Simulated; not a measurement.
**Elastic constant C12 of zinc-blende CuI at several levels of theory**

No measured value is used here.

```json
[
 {"level (code)": "LDA", "value (GPa)": "49.6", "cell (Å³/atom)": "25.18"},
 {"level (code)": "PBE", "value (GPa)": "33.1", "cell (Å³/atom)": "28.08"},
 {"level (code)": "PBEsol", "value (GPa)": "42.9", "cell (Å³/atom)": "26.19"},
 {"level (code)": "r²SCAN", "value (GPa)": "37.7", "cell (Å³/atom)": "27.31"},
 {"level (code)": "B3LYP (VWN-RPA form)", "value (GPa)": "25.3", "cell (Å³/atom)": "30.18"},
 {"level (code)": "HSE06", "value (GPa)": "31.2", "cell (Å³/atom)": "28.28"}
]
```

Each level is taken at its own relaxed cell. Cutoffs and k meshes differ between the levels. The program's density-functional and Hartree–Fock values are scalar-relativistic unless marked +SOC, with PAW data made under PBE.

The program is a code for electronic structure.
